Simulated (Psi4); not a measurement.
# SiPH4F (SMILES FP[SiH3]): B3LYP/def2-SVPD

What is the vertical singlet–triplet gap of SiPH4F at B3LYP/def2-SVPD? 

Program for the calculation: Psi4 1.11.

### 1 The system as given

SiPH4F has 7 atoms, charge 0, and is taken as a singlet. As SMILES, `FP[SiH3]`. The shape is that of a GFN2-xTB optimisation.

Bond lengths: F1–P2 1.645 Å, P2–Si3 2.261 Å, P2–H4 1.402 Å, Si3–H5 1.462 Å, Si3–H6 1.464 Å, Si3–H7 1.463 Å. Angles: F1–P2–Si3 97.0°, F1–P2–H4 93.3°, Si3–P2–H4 94.6°, P2–Si3–H5 105.2°, P2–Si3–H6 112.6°, P2–Si3–H7 107.2°, H5–Si3–H6 110.5°, H5–Si3–H7 111.3°, H6–Si3–H7 110.0°.

### 2 A single-point energy at B3LYP/def2-SVPD

fh4psi.json reads:

```json
{
  "schema_name": "qcschema_input",
  "schema_version": 1,
  "molecule": {
    "schema_name": "qcschema_molecule",
    "schema_version": 2,
    "symbols": ["F", "P", "Si", "H", "H", "H", "H"],
    "geometry": [-0.70373401, -3.23441744, 2.46170843, -0.11162612, -2.72443705, -0.54611195, 0.71709437, 1.45395528, -0.21244301, -2.66904918, -2.38744219, -1.15010622, 0.77507117, 2.38916184, -2.81191247, -1.19727378, 2.8020859, 1.26088196, 3.18951755, 1.70113146, 0.99798326],
    "molecular_charge": 0,
    "molecular_multiplicity": 1,
    "fix_symmetry": "c1",
    "fix_com": true,
    "fix_orientation": true
  },
  "driver": "energy",
  "model": {
    "method": "b3lyp",
    "basis": "def2-SVPD"
  },
  "keywords": {
    "puream": true,
    "e_convergence": 1e-09,
    "d_convergence": 1e-08,
    "scf_type": "pk",
    "dft_radial_points": 99,
    "dft_spherical_points": 590,
    "scf_properties": ["WIBERG_LOWDIN_INDICES", "DIPOLE", "LOWDIN_CHARGES"]
  }
}
```

Command:

```
$ psi4 --qcschema fh4psi.json -n 1 --memory 1600MB
```

stdout:

```text
[...]
  Running in c1 symmetry.
[...]
  Nuclear repulsion =  153.777950621171726
[...]
  Multiplicity = 1
[...]
  Nalpha       = 21
  Nbeta        = 21
[...]
    Number of basis functions: 103
[...]
   @RKS iter   1:  -732.80546258260495   -3.24837e-01   3.70929e-03 ADIIS/DIIS
[...]
   @RKS iter  11:  -732.87089595475959   -2.27374e-13   2.51980e-09 DIIS
[...]
    Orbital Energies [Eh]
    ---------------------
    Doubly Occupied:
       1A    -77.115409     2A    -66.126922     3A    -24.695424
       4A     -6.605119     5A     -5.297113     6A     -4.774696
       7A     -4.768765     8A     -4.765651     9A     -3.659324
      10A     -3.658270    11A     -3.658044    12A     -1.177140
      13A     -0.655851    14A     -0.549410    15A     -0.483135
      16A     -0.452068    17A     -0.445395    18A     -0.374930
      19A     -0.372334    20A     -0.334487    21A     -0.267243
[...]
  @RKS Final Energy:  -732.87089595475959
   => Energetics <=
    Nuclear Repulsion Energy =            153.7779506211717262
    One-Electron Energy =               -1320.5474849710349190
    Two-Electron Energy =                 479.1583015302629178
    DFT Exchange-Correlation Energy =     -45.2596631351595207
    Empirical Dispersion Energy =           0.0000000000000000
    VV10 Nonlocal Energy =                  0.0000000000000000
    Total Energy =                       -732.8708959547597033
[...]
 Multipole Moments:
 ------------------------------------------------------------------------------------
     Multipole            Electronic (a.u.)      Nuclear  (a.u.)        Total (a.u.)
 ------------------------------------------------------------------------------------
 L = 1.  Multiply by 2.5417464519 to convert [e a0] to [Debye]
 Dipole X            :         -2.1598435            2.1295890           -0.0302545
 Dipole Y            :         45.5790313          -45.1160018            0.4630295
 Dipole Z            :         -9.7613797            9.2863410           -0.4750387
 Magnitude           :                                                    0.6640583
[...]
```

The result, in JSON:

```text
{
 "driver": "energy",
 "model": {
  "method": "b3lyp",
  "basis": "def2-SVPD"
 },
 "success": true,
 "return_result": -732.8708959547596,
 "properties": {
  "calcinfo_nbasis": 103,
  "calcinfo_nmo": 103,
  "calcinfo_nalpha": 21,
  "calcinfo_nbeta": 21,
  "calcinfo_natom": 7,
  "nuclear_repulsion_energy": 153.77795062117173,
  "return_energy": -732.8708959547596,
  "scf_one_electron_energy": -1320.547484971035,
  "scf_two_electron_energy": 479.1583015302629,
  "scf_xc_energy": -45.25966313515952,
  "scf_dipole_moment": [-0.030254477516596268, 0.46302953979053285, -0.4750387210290121],
  "scf_total_energy": -732.8708959547596,
  "scf_iterations": 11
 }
}
```

Wall time 19 s (1 thread of Intel Xeon Platinum 8375C at 2.90GHz (Ice Lake), shared host); peak memory 0.7 GiB.

### 3 The triplet: energy and forces at UB3LYP/def2-SVPD

fh4psi_ase.py reads:

```python
import numpy as np
from ase.calculators.psi4 import Psi4
from ase import Atoms

a = Atoms(['F', 'P', 'Si', 'H', 'H', 'H', 'H'], positions=[
    [-0.372400, -1.711580, 1.302680],
    [-0.059070, -1.441710, -0.288990],
    [0.379470, 0.769400, -0.112420],
    [-1.412400, -1.263380, -0.608610],
    [0.410150, 1.264290, -1.488000],
    [-0.633570, 1.482800, 0.667230],
    [1.687820, 0.900200, 0.528110],
])
calc = Psi4(atoms=a, method='b3lyp', basis='def2-SVPD', memory='1600MB', num_threads=1, charge=0, multiplicity=3, label='calc', reference='uks')
calc.psi4.set_options({'puream': True, 'e_convergence': 1e-09, 'd_convergence': 1e-08, 'scf_type': 'pk', 'dft_radial_points': 99, 'dft_spherical_points': 590, 'maxiter': 200})
a.calc = calc

forces = a.get_forces()
print(f'energy: {a.get_potential_energy():.6f} eV')
print('forces / eV A^-1')
print(np.round(forces, 5))
```

Command:

```
$ python fh4psi_ase.py
```

calc.dat:

```text
[...]
  Running in c1 symmetry.
[...]
  Nuclear repulsion =  153.777950530200940
[...]
  Multiplicity = 3
[...]
  Nalpha       = 22
  Nbeta        = 20
[...]
    Number of basis functions: 103
[...]
   @UKS iter   1:  -732.64181705228430   -1.61191e-01   4.05400e-03 DIIS/ADIIS
[...]
   @UKS iter  14:  -732.72674572340259   -2.29647e-11   9.12805e-09 DIIS
[...]
   @S^2 Observed:                2.003986289E+00
[...]
    Orbital Energies [Eh]
    ---------------------
    Alpha Occupied:
       1A    -77.145758     2A    -66.147519     3A    -24.695066
       4A     -6.630590     5A     -5.314845     6A     -4.800718
       7A     -4.796852     8A     -4.793352     9A     -3.679120
      10A     -3.675426    11A     -3.675051    12A     -1.183986
      13A     -0.678806    14A     -0.561216    15A     -0.495840
      16A     -0.465277    17A     -0.457073    18A     -0.385350
      19A     -0.376667    20A     -0.347601    21A     -0.314965
      22A     -0.128022
    Alpha Virtual:
      23A     -0.022868    24A     -0.004425    25A      0.018521
[...]
  @UKS Final Energy:  -732.72674572340259
   => Energetics <=
    Nuclear Repulsion Energy =            153.7779505302009397
    One-Electron Energy =               -1319.9254788252787876
    Two-Electron Energy =                 478.6590894574203503
    DFT Exchange-Correlation Energy =     -45.2383068857451818
    Empirical Dispersion Energy =           0.0000000000000000
    VV10 Nonlocal Energy =                  0.0000000000000000
    Total Energy =                       -732.7267457234025869
[...]
 Multipole Moments:
 ------------------------------------------------------------------------------------
     Multipole            Electronic (a.u.)      Nuclear  (a.u.)        Total (a.u.)
 ------------------------------------------------------------------------------------
 L = 1.  Multiply by 2.5417464519 to convert [e a0] to [Debye]
 Dipole X            :         -0.3994719            0.4216103            0.0221383
 Dipole Y            :         -5.9975892            6.4320881            0.4344989
 Dipole Z            :          1.6198142           -2.0837314           -0.4639171
 Magnitude           :                                                    0.6360020
[...]
  -Total Gradient:
     Atom            X                  Y                   Z
    ------   -----------------  -----------------  -----------------
       1        0.011376933695     0.014136099876    -0.054204022022
       2       -0.005310340064    -0.025700532257     0.045879761476
       3       -0.020452202526     0.005310687142     0.002698156436
       4        0.013023527844     0.017894815127     0.006141454292
       5        0.000594158867    -0.006014833370     0.008282857566
       6        0.009769866549    -0.000889516288    -0.005695872060
       7       -0.008997621346    -0.004716059993    -0.003097655662
[...]
```

Standard output:

```text
energy: -19938.510328 eV
forces / eV A^-1
[[-0.58503 -0.72691  2.78728]
 [ 0.27307  1.32157 -2.35923]
 [ 1.05169 -0.27309 -0.13874]
 [-0.6697  -0.92019 -0.31581]
 [-0.03055  0.3093  -0.42592]
 [-0.50239  0.04574  0.29289]
 [ 0.46268  0.24251  0.15929]]
```

It took 43 s on 1 thread of Intel Xeon Platinum 8375C at 2.90GHz (Ice Lake), shared host; peak memory 0.71 GiB.

### 4 Summary of results

Level: B3LYP/def2-SVPD.

| quantity | value |
| --- | --- |
| singlet: total energy | -732.87090 Eh |
| singlet: dipole moment | 1.69 D |
| singlet: HOMO energy | -7.27 eV |
| singlet: LUMO energy | -1.35 eV |
| singlet: HOMO–LUMO gap | 5.92 eV |
| triplet: total energy | -732.72675 Eh |
| triplet: dipole moment | 1.62 D |
| triplet: HOMO energy (highest over α and β) | -3.48 eV |
| triplet: ⟨S²⟩ | 2.004 |
| triplet: largest force on an atom | 2.939 eV/Å |
| vertical energy of the triplet above the singlet | 3.923 eV |

What this shows: At this shape the triplet lies 3.92 eV (378 kJ/mol) above the singlet.
